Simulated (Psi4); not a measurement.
# CHNS (isothiocyanic acid), step by step

Aim: a structure relaxation (CAM-B3LYP/cc-pVTZ), then the harmonic vibrations, then a single-point energy (SCS-MP2/aug-cc-pVDZ), then the vertical excitations (TD-CAM-B3LYP/cc-pVTZ) of CHNS (isothiocyanic acid). 

The calculation is run with Psi4 1.11.

### Step 1. The structure to begin with

CHNS: 4 atoms, total charge 0, spin state singlet. SMILES: `N=C=S`. Geometry: relaxed at PBE0-D4/def2-TZVP. The run starts from this shape.

Bond lengths: N1–C2 1.197 Å, C2–S3 1.563 Å, N1–H4 1.004 Å. Angles: N1–C2–S3 174.4°, C2–N1–H4 132.5°.

### Step 2. A geometry optimisation at CAM-B3LYP/cc-pVTZ (density fitting) (run 1)

input.inp

```
memory 1600 MB

molecule {
  0 1
  N     -0.250070     0.634650    -0.475270
  C      0.306250    -0.206190     0.170680
  S      1.162880    -1.237190     0.975330
  H     -1.219070     0.808720    -0.670740
}

set basis cc-pVTZ
set geom_maxiter 60

e, wfn = opt('cam-b3lyp', return_wfn=True)
```

Command:

```console
$ psi4 -n 1 input.inp input.out
```

input.out:

```text
Psi4 1.11 release

gradient() will perform analytic gradient computation.

   => Loading Basis Set <=

    Name: CC-PVTZ
    Role: ORBITAL
    Keyword: BASIS

         ---------------------------------------------------------
                                   SCF
                              RKS Reference
                        1 Threads,   1525 MiB Core
         ---------------------------------------------------------

  ==> Geometry <==

    Molecular point group: c1
    Full point group: C1

    Geometry (in Angstrom), charge = 0, multiplicity = 1:

       Center              X                  Y                   Z               Mass
    ------------   -----------------  -----------------  -----------------  -----------------
         N           -0.862523459358     1.182735446420    -0.914384044980    14.003074004430
         C           -0.306203459358     0.341895446420    -0.268434044980    12.000000000000
         S            0.550426540642    -0.689104553580     0.536215955020    31.972071174400
         H           -1.831523459358     1.356805446420    -1.109854044980     1.007825032230

  Running in c1 symmetry.

  Rotational constants: A =     36.96829  B =      0.19788  C =      0.19683 [cm^-1]
  Rotational constants: A = 1108281.33181  B =   5932.39680  C =   5900.81100 [MHz]
  Nuclear repulsion =   80.201261281549932

  Charge       = 0
  Multiplicity = 1
  Electrons    = 30
  Nalpha       = 15
  Nbeta        = 15

  ==> Algorithm <==

  SCF Algorithm Type is DF.
  DIIS enabled.
  MOM disabled.
  Fractional occupation disabled.
  Guess Type is SAD.
  Energy threshold   = 1.00e-08
  Density threshold  = 1.00e-08
  Integral threshold = 1.00e-12

  ==> Primary Basis <==

  Basis Set: CC-PVTZ
    Blend: CC-PVTZ
    Number of shells: 38
    Number of basis functions: 108
    Number of Cartesian functions: 124
    Spherical Harmonics?: true
    Max angular momentum: 3

  ==> DFT Potential <==

   => LibXC <=

    Version 7.1.2

   => Composite Functional: CAM-B3LYP <=

    CAM-B3LYP Hyb-GGA Exchange-Correlation Functional

    Deriv               =              1
    GGA                 =           TRUE
    Meta                =          FALSE

    Exchange Hybrid     =           TRUE
    MP2 Hybrid          =          FALSE

   => Exchange Functionals <=

    0.3500         Becke 88 [omega = 0.3300]
    0.4600   Short-range recipe for B88 functional - erf [omega = 0.3300]

   => Exact (HF) Exchange <=

    0.4600            HF,LR [omega = 0.3300]
    0.1900               HF

   => Correlation Functionals <=

    0.1900   Vosko, Wilk & Nusair (VWN5)
    0.8100   Lee, Yang & Parr

   => LibXC Density Thresholds  <==

    XC_HYB_GGA_XC_CAM_B3LYP:  1.00E-14

   => Molecular Quadrature <=

    Radial Scheme          =       TREUTLER
    Pruning Scheme         =           NONE
    Nuclear Scheme         =       TREUTLER

    Blocking Scheme        =         OCTREE
    BS radius alpha        =              1
    Pruning alpha          =              1
    Radial Points          =             75
    Spherical Points       =            302
    Total Points           =          85880
    Total Blocks           =            701
    Max Points             =            255
    Max Functions          =            108
    Weights Tolerance      =       1.00E-15

   => Loading Basis Set <=

    Name: (CC-PVTZ AUX)
    Role: JKFIT
    Keyword: DF_BASIS_SCF

  ==> Integral Setup <==

  DFHelper Memory: AOs need 0.084 GiB; user supplied 0.876 GiB.
  SCF_SUBTYPE=INCORE selected. In-core MEM_DF algorithm will be used.
  Using in-core AOs.

  ==> MemDFJK: Density-Fitted J/K Matrices <==

    J tasked:                   Yes
    K tasked:                   Yes
    wK tasked:                  Yes
    Omega:                3.300E-01
    Memory [MiB]:               896
    Algorithm:                 Core
    Schwarz Cutoff:           1E-12
    Mask sparsity (%):       0.0000
    Fitting Condition:        1E-10

   => Auxiliary Basis Set <=

  Basis Set: (CC-PVTZ AUX)
    Blend: CC-PVTZ-JKFIT
    Number of shells: 97
    Number of basis functions: 309
    Number of Cartesian functions: 372
    Spherical Harmonics?: true
    Max angular momentum: 4

  Cached 100.0% of DFT collocation blocks in 0.242 [GiB].

  Minimum eigenvalue in the overlap matrix is 7.0321291617E-04.
  Reciprocal condition number of the overlap matrix is 1.3407160764E-04.
    Using symmetric orthogonalization.

  ==> Pre-Iterations <==

  SCF Guess: Superposition of Atomic Densities via on-the-fly atomic UHF (no occupation information).

   -------------------------
    Irrep   Nso     Nmo
   -------------------------
     A        108     108
   -------------------------
    Total     108     108
   -------------------------

  ==> Iterations <==

                           Total Energy        Delta E     RMS |[F,P]|

[... 1 line left out ...]
   @DF-RKS iter   1:  -491.48686674069944   -2.83883e-01   5.98571e-03 ADIIS/DIIS
[... 2 lines left out ...]
   @DF-RKS iter   4:  -491.65137462366664   -1.24073e-02   2.47599e-04 ADIIS/DIIS
[... 2 lines left out ...]
   @DF-RKS iter   7:  -491.65178773290967   -6.47732e-06   5.95349e-06 DIIS
[... 2 lines left out ...]
   @DF-RKS iter  10:  -491.65178858965453   -1.24098e-08   2.09739e-07 DIIS
[... 2 lines left out ...]
  Energy and wave function converged.
[... 35 lines left out ...]
    Nuclear Repulsion Energy =             80.2012612815499324
[... 2 lines left out ...]
    DFT Exchange-Correlation Energy =     -28.8794398025522270
[... 2 lines left out ...]
    Total Energy =                       -491.6517885904775085
[... 16 lines left out ...]
 Dipole Z            :          0.8043385           -1.0236483           -0.2193098
[... 123 lines left out ...]
	Measures of convergence in internal coordinates in au.
[... 84 lines left out ...]
    Weights Tolerance      =       1.00E-15
[... 42 lines left out ...]
   @DF-RKS iter   1:  -491.65181374380779   -1.18298e-03   6.70610e-05 DIIS
[... 2 lines left out ...]
   @DF-RKS iter   4:  -491.65184258815293   -1.30946e-07   2.56708e-06 DIIS
[... 2 lines left out ...]
   @DF-RKS iter   7:  -491.65184262308509   -3.04624e-10   3.83882e-08 DIIS
[... 8 lines left out ...]
    Final Occupation by Irrep:
[... 10 lines left out ...]
    One-Electron Energy =                -834.7884884853965559
[... 2 lines left out ...]
    Empirical Dispersion Energy =           0.0000000000000000
[... 16 lines left out ...]
 Dipole X            :          0.9333175           -1.6989609           -0.7656434
[... 43 lines left out ...]
    Weights Tolerance      =       1.00E-15
[... 130 lines left out ...]
   @DF-RKS iter   0:  -491.65112980473998   -4.91651e+02   9.53518e-05
[... 2 lines left out ...]
   @DF-RKS iter   3:  -491.65185257518732   -1.40459e-05   1.82723e-06 DIIS
[... 2 lines left out ...]
   @DF-RKS iter   6:  -491.65185261784160   -2.12754e-09   1.94344e-07 DIIS
[... 2 lines left out ...]
   @DF-RKS iter   9:  -491.65185261836996   -2.27374e-12   2.13836e-09 DIIS
[... 13 lines left out ...]
  @DF-RKS Final Energy:  -491.65185261836996
[... 5 lines left out ...]
    Two-Electron Energy =                 291.7906674479654612
[... 2 lines left out ...]
    VV10 Nonlocal Energy =                  0.0000000000000000
[... 16 lines left out ...]
 Dipole Y            :         -0.9998669            1.2517222            0.2518553
[... 90 lines left out ...]
	                                 ==> Convergence Check <==
[... 8 lines left out ...]
	  Convergence Criteria     1.00e-06 *    3.00e-04 *             o    1.20e-03 *             o~
[... 88 lines left out ...]
   @DF-RKS iter   0:  -491.65199421749742   -4.91652e+02   4.20709e-05
[... 2 lines left out ...]
   @DF-RKS iter   3:  -491.65185627027478   -1.09376e-06   6.96178e-07 DIIS
[... 2 lines left out ...]
   @DF-RKS iter   6:  -491.65185628078689   -6.25562e-10   6.58421e-08 DIIS
[... 2 lines left out ...]
  Energy and wave function converged.
[... 16 lines left out ...]
    Nuclear Repulsion Energy =             80.1769296589102964
[... 2 lines left out ...]
    DFT Exchange-Correlation Energy =     -28.8808725201014340
[... 2 lines left out ...]
    Total Energy =                       -491.6518562808977322
[... 16 lines left out ...]
 Dipole Z            :          0.7859464           -1.0260530           -0.2401066
[... 91 lines left out ...]
	Measures of convergence in internal coordinates in au.
[... 73 lines left out ...]
    Weights Tolerance      =       1.00E-15
[... 22 lines left out ...]
   @DF-RKS iter   1:  -491.65185605654835    4.98240e-04   2.81919e-05 DIIS
[... 2 lines left out ...]
   @DF-RKS iter   4:  -491.65186170121001   -8.72496e-08   1.55721e-06 DIIS
[... 2 lines left out ...]
   @DF-RKS iter   7:  -491.65186173301959   -1.12033e-09   6.92207e-08 DIIS
[... 2 lines left out ...]
  Energy and wave function converged.
[... 17 lines left out ...]
    Virtual:

      16A      0.005442    17A      0.045553    18A      0.075841
      19A      0.134325    20A      0.203622    21A      0.293377
      22A      0.324979    23A      0.326527    24A      0.362427
[... 27 lines of this table left out ...]
     106A      6.657515   107A      8.366274   108A     14.985690

    Final Occupation by Irrep:
              A
    DOCC [    15 ]
    NA   [    15 ]
    NB   [    15 ]

  @DF-RKS Final Energy:  -491.65186173313128

   => Energetics <=

    Nuclear Repulsion Energy =             80.1818242062766586
    One-Electron Energy =                -834.7536146887405266
    Two-Electron Energy =                 291.8011929542309417
    DFT Exchange-Correlation Energy =     -28.8812642048984038
    Empirical Dispersion Energy =           0.0000000000000000
    VV10 Nonlocal Energy =                  0.0000000000000000
    Total Energy =                       -491.6518617331312839

Computation Completed

Properties will be evaluated at   0.000000,   0.000000,   0.000000 [a0]

Properties computed using the SCF density matrix

 Multipole Moments:

 ------------------------------------------------------------------------------------
     Multipole            Electronic (a.u.)      Nuclear  (a.u.)        Total (a.u.)
 ------------------------------------------------------------------------------------

 L = 1.  Multiply by 2.5417464519 to convert [e a0] to [Debye]
 Dipole X            :          0.9231318           -1.7004714           -0.7773396
 Dipole Y            :         -0.9913543            1.2603644            0.2690101
 Dipole Z            :          0.7809017           -1.0309035           -0.2500017
 Magnitude           :                                                    0.8597233

 ------------------------------------------------------------------------------------

	total time  =          7 seconds =       0.12 minutes

         ------------------------------------------------------------
                                   SCF GRAD
         ------------------------------------------------------------

  ==> Geometry <==

    Molecular point group: c1
    Full point group: C1

    Geometry (in Angstrom), charge = 0, multiplicity = 1:

       Center              X                  Y                   Z               Mass
    ------------   -----------------  -----------------  -----------------  -----------------
         N           -0.870180520661     1.177306167312    -0.911026579279    14.003074004430
         C           -0.306758617043     0.345452237852    -0.271036685494    12.000000000000
         S            0.554009422997    -0.688397394071     0.535965702657    31.972071174400
         H           -1.832186155099     1.367457836907    -1.117575691003     1.007825032230

  Nuclear repulsion =   80.181824206276659

   => Molecular Quadrature <=

    Radial Scheme          =       TREUTLER
    Pruning Scheme         =           NONE
    Nuclear Scheme         =       TREUTLER

    Blocking Scheme        =         OCTREE
    BS radius alpha        =              1
    Pruning alpha          =              1
    Radial Points          =             75
    Spherical Points       =            302
    Total Points           =          85864
    Total Blocks           =            694
    Max Points             =            256
    Max Functions          =            108
    Weights Tolerance      =       1.00E-15

  -Total Gradient:
     Atom            X                  Y                   Z
    ------   -----------------  -----------------  -----------------
       1       -0.000018465546     0.000014473098    -0.000011856192
       2        0.000049661163     0.000002768416     0.000001804473
       3       -0.000025686084    -0.000008005449     0.000003814850
       4        0.000000641398    -0.000016476771     0.000011897496

	total time  =          4 seconds =       0.07 minutes

    			-----------------------------------------

    			 OPTKING 3.0: for geometry optimizations

    			        with contributions from

    			-----------------------------------------

	                            ===> Fragment 1 <==

	 Z (Atomic Numbers)          Masses                          Geom
	       7.000000            14.003074         -1.64440286  2.22478622 -1.72159073
	       6.000000            12.000000         -0.57968977  0.65281012 -0.51218511
	      16.000000            31.972071          1.04692608 -1.30088254  1.01282839
	       1.000000             1.007825         -3.46233004  2.58412080 -2.11191198

	 - Coordinate -           - BOHR/RAD -       - ANG/DEG -
	 R(1,2)           =         2.251085           1.191223
	 R(1,4)           =         1.893761           1.002135
	 R(2,3)           =         2.964534           1.568764
	 B(2,1,4)         =         2.342384         134.208732
	 L(1,2,3)         =         3.053256         174.938655
	 l(1,2,3)         =         3.141593         180.000000

	        --- Internal Coordinate Step in ANG or DEG, aJ/ANG or AJ/DEG ---
	-------------------------------------------------------------------------------
	           Coordinate      Previous         Force          Change          New
	           ----------      --------        ------          ------        ------
	               R(1,2)       1.19122       -0.00010       -0.00004       1.19118
	               R(1,4)       1.00214        0.00003       -0.00002       1.00211
	               R(2,3)       1.56876        0.00008        0.00002       1.56878
	             B(2,1,4)     134.20873        0.00000        0.05062     134.25935
	             L(1,2,3)     174.93866       -0.00001       -0.01442     174.92423
	             l(1,2,3)     180.00000        0.00000        0.00000     180.00000
	-------------------------------------------------------------------------------

	                                 ==> Convergence Check <==

	Measures of convergence in internal coordinates in au.

	Criteria marked as inactive (o), active & met (*), and active & unmet ( ).

	----------------------------------------------------------------------------------------------
	   Step    Total Energy     Delta E     Max Force     RMS Force      Max Disp      RMS Disp
	----------------------------------------------------------------------------------------------
	  Convergence Criteria     1.00e-06 *    3.00e-04 *             o    1.20e-03 *             o
	----------------------------------------------------------------------------------------------
	     3    -491.65186173   -5.45e-06      7.54e-05 *    3.45e-05 o    8.83e-04 *    3.77e-04 o  ~
	----------------------------------------------------------------------------------------------

Next Geometry in Ang
	Fragment 1 (Ang)

	    N  -0.8703776652   1.1770578388  -0.9108619318
	    C  -0.3069002828   0.3452677110  -0.2709140284
	    S   0.5543015822  -0.6883546439   0.5359560458
	    H  -1.8321395040   1.3678479421  -1.1178533386

    Final optimized geometry and variables:
    Molecular point group: c1
    Full point group: C1

    Geometry (in Angstrom), charge = 0, multiplicity = 1:

    N           -0.870180520661     1.177306167312    -0.911026579279
    C           -0.306758617043     0.345452237852    -0.271036685494
    S            0.554009422997    -0.688397394071     0.535965702657
    H           -1.832186155099     1.367457836907    -1.117575691003

    Psi4 run time: 0:01:01.97

[set-up sections that repeat, and orbital energies of the middle runs, are left out above]
```

On the terminal:

```text
Optimizer: Optimization complete!
```

Wall time 64 s (1 thread of Intel Xeon Platinum 8259CL at 2.50GHz (Skylake/Cascade Lake), shared host); peak memory 0.7 GiB.

Steps, from the record of the run:

```tsv
step	energy from the first frame kept (eV)	largest force (eV/Å)
0	0.0000	0.6089
1	-0.0015	0.1260
2	-0.0017	0.0418
3	-0.0018	0.0313
4	-0.0020	0.0026
```

After the run. Bond lengths: N1–C2 1.191 Å, C2–S3 1.569 Å, N1–H4 1.002 Å. Angles: N1–C2–S3 174.9°, C2–N1–H4 134.2°.

### Step 3. Vibrational wavenumbers at CAM-B3LYP/cc-pVTZ (density fitting) (run 2)

chns.dat

```
memory 1600 MB

molecule system {
  0 1
  N     -0.257727     0.629221    -0.471913
  C      0.305695    -0.202633     0.168077
  S      1.166463    -1.236483     0.975080
  H     -1.219733     0.819372    -0.678462
  units angstrom
}

set basis cc-pVTZ
set t 400.0
set rotational_symmetry_number 1

frequency("cam-b3lyp")
```

Command:

```console
$ psi4 -n 1 chns.dat chns.out
```

chns.out, cut to the lines that bear on the results:

```text
[...]
  Running in c1 symmetry.
[...]
  Nuclear repulsion =   80.181804235184515
[...]
  Multiplicity = 1
[...]
  Nalpha       = 15
  Nbeta        = 15
[...]
    Number of basis functions: 108
[...]
   @DF-RKS iter   1:  -491.48889576849990   -2.85577e-01   5.96784e-03 DIIS/ADIIS
[...]
   @DF-RKS iter  12:  -491.65186144843568   -3.09228e-11   7.83585e-09 DIIS
[...]
    Orbital Energies [Eh]
    ---------------------
    Doubly Occupied:
       1A    -88.965593     2A    -14.427211     3A    -10.373485
       4A     -8.020211     5A     -5.985262     6A     -5.979860
       7A     -5.978356     8A     -1.048665     9A     -0.871464
      10A     -0.695720    11A     -0.519215    12A     -0.486354
      13A     -0.486247    14A     -0.334783    15A     -0.322119
[...]
  @DF-RKS Final Energy:  -491.65186144843568
   => Energetics <=
    Nuclear Repulsion Energy =             80.1769402024666249
    One-Electron Energy =                -834.7449898724880768
    Two-Electron Energy =                 291.7972288113601849
    DFT Exchange-Correlation Energy =     -28.8810405897744431
    Empirical Dispersion Energy =           0.0000000000000000
    VV10 Nonlocal Energy =                  0.0000000000000000
    Total Energy =                       -491.6518614484356817
[...]
  -Total Gradient:
     Atom            X                  Y                   Z
    ------   -----------------  -----------------  -----------------
       1        0.000389211028    -0.000059474389     0.000057960244
       2        0.000135953869    -0.000045262237     0.000073675643
       3       -0.000018160960    -0.000023416026     0.000001355522
       4       -0.000500813575     0.000120912779    -0.000127353962
[...]
  ==> Harmonic Vibrational Analysis <==
[...]
  Freq [cm^-1]                 456.2724            503.9337            603.2899
[...]
  IR activ [km/mol]            157.1880             0.8549             294.5272
[...]
  Freq [cm^-1]                 891.8345           2091.6042           3722.5814
[...]
  IR activ [km/mol]             6.3470             823.3138            308.1791
[...]
  Total E_0, Enthalpy at 0 [K]                                                         -491.63302239 [Eh]
[...]
  Total H, Enthalpy at  400.00 [K]                                                     -491.62647727 [Eh]
[...]
  Total G, Gibbs energy at  400.00 [K]                                                 -491.66695487 [Eh]
[...]
```

Standard output:

```text
Warning: used thermodynamics relations inappropriate for low-frequency modes: ['456.2724' '503.9337' '603.2899']
```

It took 4.4 min on 1 thread of Intel Xeon Platinum 8259CL at 2.50GHz (Skylake/Cascade Lake), shared host; peak memory 0.71 GiB.

[end of part 1 of 2]
